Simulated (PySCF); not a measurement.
**One shape, several levels: C3H3NO (SMILES C=C(O)C#N)**

Wanted: a comparison of 6 runs (HF/STO-3G, HF/3-21G, HF/6-31G, HF/6-31G*, HF/6-31G**, HF/6-311G**) of C3H3NO. The job is set up through a Python script.

The calculation is run with PySCF 2.14.0.

### 1 The system as given

C3H3NO: 8 atoms, total charge 0, spin state singlet. As SMILES, `C=C(O)C#N`. The coordinates come from a PBE0-D4/def2-TZVP relaxation. This is one conformer, not always the lowest.

Bond lengths: C1–C2 1.329 Å, C2–O3 1.355 Å, C2–C4 1.433 Å, C4–N5 1.152 Å, C1–H6 1.079 Å, C1–H7 1.082 Å, O3–H8 0.961 Å. Angles: C1–C2–O3 122.4°, C1–C2–C4 121.5°, O3–C2–C4 116.1°, C2–C4–N5 177.2°, C2–C1–H6 120.0°, C2–C1–H7 120.4°, C2–O3–H8 110.2°, H6–C1–H7 119.6°.

### 2 The response to a field at HF/STO-3G (run 1)

Input file calc.py:

```python
import numpy
from pyscf import gto
from pyscf.prop.polarizability import rhf

molecule = gto.M(
    atom='''
C        0.430000       0.325400       1.148300
C        0.000700      -0.184000      -0.002000
O       -0.157700      -1.516600      -0.192800
C       -0.322500       0.654800      -1.118000
N       -0.595400       1.283100      -2.043900
H        0.541900       1.393500       1.257400
H        0.669200      -0.324600       1.979500
H       -0.474100      -1.688600      -1.084200
''',
    charge=0,
    basis='sto-3g',
    max_memory=1860,
    verbose=3,
)

mf = molecule.RHF()
mf.conv_tol = 1e-10
mf.kernel()
if not mf.converged:
    mf = mf.newton().run(mf.mo_coeff, mf.mo_occ)

e_tot = mf.e_tot
print('E(%s) = %.9f' % ('HF', e_tot))
pol = rhf.Polarizability(mf)
alpha = pol.polarizability()
print('isotropic polarizability %.4f bohr^3' % (numpy.trace(alpha) / 3))
alpha_w = pol.polarizability_with_freq(freq=0.0774)
beta = pol.hyper_polarizability()
```

Command:

```console
$ OMP_NUM_THREADS=1 python calc.py
```

The program printed:

```text
converged SCF energy = -241.457883671958
E(HF) = -241.457883672
isotropic polarizability 21.1809 bohr^3
```

Wall time 1.3 s (1 thread of Arm Neoverse V1, shared host); peak memory 0.12 GiB.

### 3 The polarisability at HF/3-21G (run 2)

Input file job.py:

```python
import numpy
from pyscf import gto, scf
from pyscf.prop.polarizability import rhf

system = gto.M(
    atom='''
C      0.812582     0.614917     2.169973
C      0.001323    -0.347710    -0.003779
O     -0.298010    -2.865959    -0.364339
C     -0.609437     1.237393    -2.112714
N     -1.125143     2.424708    -3.862411
H      1.024043     2.633333     2.376142
H      1.264605    -0.613405     3.740713
H     -0.895919    -3.190992    -2.048841
''',
    max_memory=1860,
    basis='3-21g',
    unit='bohr',
    charge=0,
    verbose=3,
)

calc0 = scf.RHF(system)
calc0.conv_tol = 1e-10
calc0.kernel()
if not calc0.converged:
    calc0 = calc0.newton().run(calc0.mo_coeff, calc0.mo_occ)

energy = calc0.e_tot
print('Final energy', energy)
pol = rhf.Polarizability(calc0)
alpha = pol.polarizability()
print('isotropic polarizability %.4f bohr^3' % (numpy.trace(alpha) / 3))
alpha_w = pol.polarizability_with_freq(freq=0.0774)
beta = pol.hyper_polarizability()
```

Command:

```console
$ OMP_NUM_THREADS=1 python job.py
```

The program printed:

```text
converged SCF energy = -243.250309707203
Final energy -243.25030970720323
isotropic polarizability 32.3650 bohr^3
```

Wall time 3.9 s (1 thread of Arm Neoverse V1, shared host); peak memory 0.12 GiB.

Runs 3 to 5 aren't shown in full; the table further down has their settings and results.

### 4 The polarisability at HF/6-311G(d,p) (run 6)

Input file run.py:

```python
import numpy
from pyscf import gto
from pyscf.prop.polarizability import rhf

system = gto.M(
    atom='''
C    0.430000   0.325400   1.148300
C    0.000700  -0.184000  -0.002000
O   -0.157700  -1.516600  -0.192800
C   -0.322500   0.654800  -1.118000
N   -0.595400   1.283100  -2.043900
H    0.541900   1.393500   1.257400
H    0.669200  -0.324600   1.979500
H   -0.474100  -1.688600  -1.084200
''',
    spin=0,
    max_memory=1860,
    basis='6-311g**',
    verbose=3,
)

mf = system.RHF()
mf.conv_tol = 1e-10
mf.kernel()
if not mf.converged:
    mf = mf.newton().run(mf.mo_coeff, mf.mo_occ)

etot = mf.e_tot
print('E(%s) = %.9f' % ('HF', etot))
pol = rhf.Polarizability(mf)
alpha = pol.polarizability()
print('isotropic polarizability %.4f bohr^3' % (numpy.trace(alpha) / 3))
alpha_w = pol.polarizability_with_freq(freq=0.0774)
beta = pol.hyper_polarizability()
```

Command:

```console
$ OMP_NUM_THREADS=1 python run.py
```

The program printed:

```text
converged SCF energy = -244.681223245579
E(HF) = -244.681223246
isotropic polarizability 38.3505 bohr^3
```

Run time: 1.7 min. Hardware: 1 thread of Arm Neoverse V1, shared host; peak memory 0.25 GiB.

### 5 The series

| run | level | energy (Eh) | dipole moment (D) | HOMO energy (eV) | LUMO energy (eV) | wall time |
| --- | --- | --- | --- | --- | --- | --- |
| 1 | HF/STO-3G | -241.457884 | 1.37 | -8.09 | 6.28 | 1.3 s |
| 2 | HF/3-21G | -243.250310 | 1.54 | -10.01 | 2.93 | 3.9 s |
| 3 | HF/6-31G | -244.505867 | 1.67 | -10.15 | 2.66 | 4.2 s |
| 4 | HF/6-31G* (spherical functions) | -244.613548 | 2.01 | -10.09 | 2.88 | 17 s |
| 5 | HF/6-31G** (spherical functions) | -244.624302 | 2.03 | -10.08 | 2.88 | 26 s |
| 6 | HF/6-311G** | -244.681223 | 2.06 | -10.20 | 2.64 | 1.7 min |

### 6 What came out

| quantity | value |
| --- | --- |
| run 6: total energy | -244.68122 Eh |
| run 6: dipole moment | 2.06 D |
| run 6: HOMO energy | -10.20 eV |
| run 6: LUMO energy | 2.64 eV |
| run 6: HOMO–LUMO gap | 12.84 eV |
| run 6: mean static polarisability | 38.4 bohr³ |
| run 6: mean polarisability at ω = 0.0774 Eh | 39.7 bohr³ |

What this shows: The dipole moment (its size) runs from 1.37 D (HF/STO-3G) to 2.06 D (HF/6-311G**). The HOMO–LUMO gap runs from 12.81 eV (HF/6-31G) to 14.37 eV (HF/STO-3G). In run 1 the basis is minimal, so the values are rough. All runs together took 2.6 min, the longest 1.7 min.
